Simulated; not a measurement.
`C/C=C(\F)CF` → `FCC1(F)CC1`  (isomerisation)

Calculated with an electronic-structure code (gas phase, PBE0-D4/def2-TZVP geometries, no zero-point term in ΔE). CBS: MP2 limit from def2 TZ/QZ plus the TZ coupled-cluster correction, frozen cores. DFT in def2-TZVPP. Each species was taken in one conformer, which may not be the lowest.

| level | ΔE (kcal/mol) |
| --- | --- |
| ωB97M-V | 7.6 |
| PBE | 8.9 |
| r2SCAN | 8.3 |
| CCSD(T)/def2-TZVPP | 8.8 |

Question: What does CCSD(T)/CBS give? (An estimate is asked.)

Answer: the program gave: +9.1 kcal/mol. The listed levels differ from it by -1.5, -0.2, -0.8, -0.3 kcal/mol.

Largest T1 diagnostic among the species: 0.011.

In def2-TZVPP, CCSD(T) changes the Hartree–Fock value by −2.0 kcal/mol (the triples alone add +0.3 kcal/mol) and MP2 changes it by −3.9 kcal/mol. From PBE to PBE0 (25 % exact exchange), in def2-TZVPP and without D4, ΔE moves by −1.9 kcal/mol.

CCSD(T)/CBS has its own doubt, a few kJ/mol and more with outer-core shells, so smaller differences from it don't rank the levels.

Wall times of runs on species here (12 atoms): PBE0-D4/def2-TZVPP single point (2 runs), 2.4 to 4.9 s each; CCSD(T)/def2-TZVPP single point (2 runs), 3.7 to 8.4 min each. They ran on 4 threads of Arm Neoverse V2 (where recorded). Some hosts were shared, and the program was a development build.
